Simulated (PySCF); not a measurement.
One ligand changed at a time: Pt(CO)3L. All species are isolated molecules in the gas phase. One relaxed conformer stands for each flexible species; it need not be the lowest. Multiplicities are imposed; where one is given, others were not computed. Strings in code marks are SMILES.

Method: PBE-D3(BJ)/def2-TZVP // TPSS-D3(BJ)/def2-SVP in PySCF. 

| species | HOMO–LUMO gap (eV) | LUMO (eV) | dipole moment (D) |
|---|---|---|---|
| free ligand NH3 (`N`) | 6.29 | – | 1.79 |
| free ligand H2O (`O`) | 6.84 | -0.12 | 2.07 |
| free ligand CNH (`[C-]#[NH+]`) | 6.71 | -0.88 | 3.11 |
| free ligand N2 (`N#N`) | 8.19 | -2.01 | 0.00 |
| free ligand CS | 3.97 | -3.42 | 1.91 |
| free ligand C2H4 (`C=C`) | 5.69 | -1.02 | 0.00 |
| free ligand pyridine | 4.04 | -1.84 | 2.17 |
| free ligand H2S (`S`) | 5.67 | -0.51 | 1.13 |
| free ligand O(CH3)2 | 6.36 | – | 1.12 |
| free ligand CNCH3 (`[C-]#[N+]C`) | 6.59 | -0.54 | 3.93 |
| free ligand S(CH3)2 | 4.96 | -0.08 | 1.53 |
| free ligand N(CH3)3 (`CN(C)C`) | 5.10 | – | 0.37 |
